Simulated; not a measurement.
CoBr$_{2}$ (CdI2 type, space group No. 164), plane-wave PAW r²SCAN, all energies at zero smearing, with the estimated change up to a 700 eV cutoff added, with one set of potentials and settings (totals compare only within such a set). Cell of 3 atoms (1 Co, 2 Br): -10719.210 eV.

| element | reference phase | E (eV/atom) |
|---|---|---|
| Co | Fm-3m, 1 atoms in the cell, spin-polarised | -5131.5584 |
| Br | Cmce, 4 atoms in the cell | -2792.8603 |

Formation energy per atom, worked out: (-10719.210 − 1×(-5131.5584) − 2×(-2792.8603))/3 = -0.644 eV/atom (-62 kJ per mol of atoms), at 0 K, without zero-point energy or fitted corrections.

Measured, for comparison: ΔH_f (eV/atom) -0.76 [room temperature; 298 K; as given in CRC Handbook of Chemistry and Physics, Standard Thermodynamic Properties of Chemical Substances] against -0.64. The calculation is for a static lattice.

Space group P-3m1 (CdI2 type). The first step of the workflow began from a Materials Project structure, measured or hypothetical; the Crystallography Open Database files this formula in space group No. 164, but the cells were not matched. Whether it is the stable phase at ambient conditions was not checked. The r²SCAN relaxation kept the symmetry of its start; its stability against distortions is not shown here. Spin order of the final state: ferromagnetic, chosen from 5 collinear starts compared on coarse meshes (ties went to the first, and starts can fall back to one state), not a proven ground state. Other orbital occupations within this spin state were not tried. No Hubbard U is applied. A crystal of weakly bound layers computed without a dispersion correction: the cell and the soft elastic constants depend strongly on that. The references are the lowest solids computed at this level, not always the standard phases.

Potentials: the later of the program's two PAW sets.
